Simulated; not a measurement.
Lattice constant a (Å) of 21 elemental metals, computed with PBE (plane waves, PAW) and with B3LYP (VWN-RPA form) (PAW). The set holds measured phases with no doubt noted on the run or the magnetic state but for the caveats below. 12 more of the class have both values but aren't in it, for one of these reasons: built or high-temperature cells, doubts on the run or the magnetic state, unlike cells, values of zero, layered or molecular crystals, cells that aren't cubic. Solids without a value at one level (not run, failed, or a magnetic order lost), or held back for tests, aren't counted.

All rows, in order of the shift (worked out from unrounded values):

| solid | PBE | B3LYP (VWN-RPA form) | shift (%) |
|---|---|---|---|
| bcc V | 2.997 | 2.986 | -0.36 |
| bcc Li | 3.435 | 3.434 | -0.01 |
| bcc Na | 4.197 | 4.205 | +0.19 |
| bcc Ta | 3.319 | 3.332 | +0.38 |
| fcc Ir | 3.871 | 3.885 | +0.38 |
| bcc W | 3.184 | 3.196 | +0.39 |
| fcc Rh | 3.830 | 3.845 | +0.39 |
| bcc Mo | 3.161 | 3.174 | +0.42 |
| fcc Al | 4.040 | 4.061 | +0.53 |
| fcc Sr | 6.030 | 6.071 | +0.68 |
| fcc Ca | 5.526 | 5.569 | +0.78 |
| bcc K | 5.284 | 5.329 | +0.86 |
| fcc Ni | 3.519 | 3.549 | +0.86 |
| fcc Pd | 3.943 | 3.988 | +1.15 |
| bcc Rb | 5.670 | 5.749 | +1.39 |
| fcc Pb | 5.040 | 5.123 | +1.63 |
| fcc Cu | 3.629 | 3.690 | +1.68 |
| fcc Au | 4.158 | 4.229 | +1.70 |
| fcc Ag | 4.147 | 4.231 | +2.01 |
| bcc Cs | 6.162 | 6.311 | +2.43 |
| bcc Ba | 5.021 | 5.159 | +2.74 |

The shift from PBE to B3LYP (VWN-RPA form) has a median of +0.78 %, and eight in ten lie between +0.19 % and +2.01 %; B3LYP (VWN-RPA form) is the larger in 19 of 21.

The program's runs of these crystals have no spin polarisation, but for fcc Ni. Meta-GGA and hybrid levels favour moments, which can bear on fcc Pd, bcc V, fcc Rh, fcc Ni.

Density-functional runs with spin start from parallel moments for fcc Ni.

Spin–orbit coupling is left out, also for the solids with elements from indium on (bcc Ta, bcc Ba, bcc W, fcc Ir, bcc Cs, fcc Pb, fcc Au); its size isn't shown.

Caveats: with B3LYP (VWN-RPA form), the cells of fcc Ag, fcc Pb and fcc Au are over a tenth larger in volume (not in a) than the published ones; B3LYP is known to make such metals too large. The program's density-functional and Hartree–Fock values are scalar-relativistic unless marked +SOC, with PAW data made under PBE.

The program is a first-principles code.
